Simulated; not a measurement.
Someone proposes this structure and relaxes it. Ethanol (intended: SMILES CCO), all coordinates scaled by 1.25.

```xyz
9

C     -1.0898     0.2741     0.2435
C      0.4974    -0.4401    -0.5309
O      1.9412     0.4611    -0.0762
H     -2.1729    -0.4300    -0.1750
H     -1.2414     1.5756    -0.1182
H     -1.0295     0.2075     1.6032
H      0.6330    -1.7635    -0.1804
H      0.4391    -0.3605    -1.8929
H      2.0228     0.4759     1.1269
```
Charge 0, spin multiplicity 1.

Question: Describe the outcome of relaxing it with PBE/def2-TZVP, restricted.

Answer: After 9 energy evaluations the energy has fallen by 151.9 kcal/mol and the intended bonds are there. Against the start: Newly counted as bonds: C1–C2 (1.90 → 1.52 Å), C1–H4 (1.36 → 1.10 Å), C1–H5 (1.36 → 1.10 Å), C1–H6 (1.36 → 1.10 Å), C2–O3 (1.76 → 1.43 Å), C2–H7 (1.38 → 1.11 Å), C2–H8 (1.37 → 1.10 Å), O3–H9 (1.21 → 0.97 Å). The end point (C1): minimum.

Final geometry:
Bond lengths (Å): C1–C2 1.522, C1–H4 1.101, C1–H5 1.099, C1–H6 1.102, C2–O3 1.431, C2–H7 1.107, C2–H8 1.100, O3–H9 0.973; angles (°): C2–C1–H4 110.8, C2–C1–H5 110.7, C2–C1–H6 111.1, H4–C1–H5 108.5, H4–C1–H6 107.5, H5–C1–H6 108.2, C1–C2–O3 113.0, C1–C2–H7 110.2, C1–C2–H8 110.4, O3–C2–H7 110.8, O3–C2–H8 105.1, H7–C2–H8 107.1, C2–O3–H9 107.5.

Bonds are judged by distance (1.2 times the sum of covalent radii, 1.32 for bridging hydrogen, 1.5 where pieces are held stiffly; atoms across a flat four-ring of two O, N, S or halogen bridges, and doubly bridged s-block atoms, are not joined).
